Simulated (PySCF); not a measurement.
# r2SCAN/STO-3G run of AlH2F (SMILES [H][Al]([H])[F])

What is the vertical singlet–triplet gap of AlH2F at r2SCAN/STO-3G? The job is set up through a Python script.

The calculation is run with PySCF 2.14.0.

21 further runs of the same task are left out: 3 that didn't finish, 18 set aside as unsound or not needed.

**1. Starting point**

AlH2F: 4 atoms, total charge 0, spin state singlet. SMILES: `[H][Al]([H])[F]`. Geometry: a GFN2-xTB relaxation, a rough one for these elements and not checked as a minimum.

Bond lengths: Al1–F4 1.642 Å, Al1–H2 1.528 Å, Al1–H3 1.528 Å. Angles: H2–Al1–F4 119.2°, H3–Al1–F4 119.2°, H2–Al1–H3 121.7°.

**2. The energy at r2SCAN/STO-3G**

job.py

```python
from pyscf import gto, dft

molecule = gto.M(
    atom='''
Al     0.037039     0.061756     0.001776
H      2.923236    -0.033769     0.026607
H     -1.396489     2.567798    -0.036698
F     -1.563786    -2.595784     0.008315
''',
    charge=0,
    max_memory=1860,
    basis='sto-3g',
    unit='bohr',
    verbose=3,
)

mf = dft.RKS(molecule)
mf.xc = 'r2scan'
mf.conv_tol = 1e-10
mf.grids.level = 5
mf.kernel()
if not mf.converged:
    mf = mf.newton().run(mf.mo_coeff, mf.mo_occ)

etot = mf.e_tot
print('Final energy', etot)
```

On the command line:

```
$ OMP_NUM_THREADS=1 python job.py
```

Standard output:

```text
converged SCF energy = -339.058789008834
Final energy -339.0587890088335
```

Wall time 2.4 s (1 thread of Intel Xeon Platinum 8488C (Sapphire Rapids), shared host); peak memory 0.19 GiB.

**3. The triplet**

run.py

```python
from pyscf import gto, dft

mol = gto.M(
    atom='''
Al     0.037039     0.061756     0.001776
H      2.923236    -0.033769     0.026607
H     -1.396489     2.567798    -0.036698
F     -1.563786    -2.595784     0.008315
''',
    verbose=3,
    basis='sto-3g',
    charge=0,
    max_memory=1860,
    spin=2,
    unit='bohr',
)

mf = dft.UKS(mol)
mf.xc = 'r2scan'
mf.grids.level = 5
mf.conv_tol = 1e-10
mf.kernel()
if not mf.converged:
    mf = mf.newton().run(mf.mo_coeff, mf.mo_occ)

energy = mf.e_tot
print('E = %.10f Eh' % energy)
```

On the command line:

```
$ OMP_NUM_THREADS=1 python run.py
```

Standard output:

```text
WARN: HOMO 0.0414496070341284 >= LUMO -0.331968316401225

WARN: HOMO 0.202333881547721 >= LUMO 0.133640956588038

WARN: HOMO 0.146967700440744 >= LUMO -0.0152056854317002

WARN: HOMO 0.13313460212144 >= LUMO -0.0968678726981909

WARN: HOMO 0.133491752372501 >= LUMO -0.119713839001469

WARN: HOMO 0.138177438661637 >= LUMO -0.135436935830938

WARN: HOMO 0.135744711659613 >= LUMO -0.13958224895224

WARN: HOMO 0.136584119465654 >= LUMO -0.137044999303613

WARN: HOMO 0.136637848264979 >= LUMO -0.137303572087696

WARN: HOMO 0.136519672989772 >= LUMO -0.138239924766658

WARN: HOMO 0.136485690845396 >= LUMO -0.138292062040965

WARN: HOMO 0.136487435301936 >= LUMO -0.138300338264064

WARN: HOMO 0.136487401162701 >= LUMO -0.138331493112345

WARN: HOMO 0.136485539170112 >= LUMO -0.138337210635217

WARN: HOMO 0.13648539919146 >= LUMO -0.138337994608535

WARN: HOMO 0.136485372398334 >= LUMO -0.13833798839525

converged SCF energy = -338.791845485512  <S^2> = 2.0014535  2S+1 = 3.0009689
E = -338.7918454855 Eh
```

Wall time 6.3 s (1 thread of Intel Xeon Platinum 8488C (Sapphire Rapids), shared host); peak memory 0.2 GiB.

**4. Results**

Level: r2SCAN/STO-3G.

```
                                        quantity          value
                           singlet: total energy  -339.05879 Eh
                          singlet: dipole moment         0.04 D
                            singlet: HOMO energy       -2.89 eV
                            singlet: LUMO energy        4.21 eV
                          singlet: HOMO–LUMO gap        7.10 eV
                           triplet: total energy  -338.79185 Eh
                          triplet: dipole moment         0.55 D
                                   triplet: ⟨S²⟩          2.001
vertical energy of the triplet above the singlet       7.264 eV
```

At this shape the triplet lies 7.26 eV (168 kcal/mol) above the singlet. In a minimal basis such a difference can be off by several eV, whatever the method. Mulliken charges (singlet) run from -0.27 on F4 to +0.77 on Al1.
